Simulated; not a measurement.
**H4NOSi: structure from calculated spectroscopic constants**

These gas-phase data were calculated for one isomer of H4NOSi at B3LYP-D3(BJ)/def2-SVP (harmonic, unscaled wavenumbers; equilibrium rotational constants with average atomic masses):

| Quantity | Value |
| --- | --- |
| rotational constants | 24.04, 7.252, 5.834 GHz |
| all wavenumbers above 1500 cm⁻¹ | 3867, 3666, 3568, 2086, 1532 |

Candidates:

(1) `[NH][SiH2]O`, a doublet
(2) `N[SiH]O`, a doublet

Task: Assign the data to one candidate and say why.

Result: Candidate (2). 2 modes lie between 3250 and 3800 cm⁻¹, one for each N–H bond, while (1) has 1.

The same quantities for all candidates:

```tsv
	rotational constants (GHz)	wavenumbers above 1500 cm⁻¹	E above the lowest, B3LYP-D3(BJ)/def2-SVP (kcal/mol)
(1)	22.59, 7.305, 5.903	3872, 3460, 2207, 2191	20.1
(2)	24.04, 7.252, 5.834	3867, 3666, 3568, 2086, 1532	0.0
```

Harmonic stretches to hydrogen usually lie a few per cent above observed fundamentals. Each candidate is one conformer. Open shells are spin-unrestricted. Programs: an electronic-structure code.

Run times: 4 timed runs behind this (inputs of 7 atoms) took 22 to 58 s of wall time each, on one thread of Arm Neoverse V2. Launch command: `dft run input.yaml --threads 1 --pin off --max-ram 2610MiB --events-out events.jsonl --progress --plain --runs-dir runs`. The hosts were shared, so the times are rough. The program was a development build.
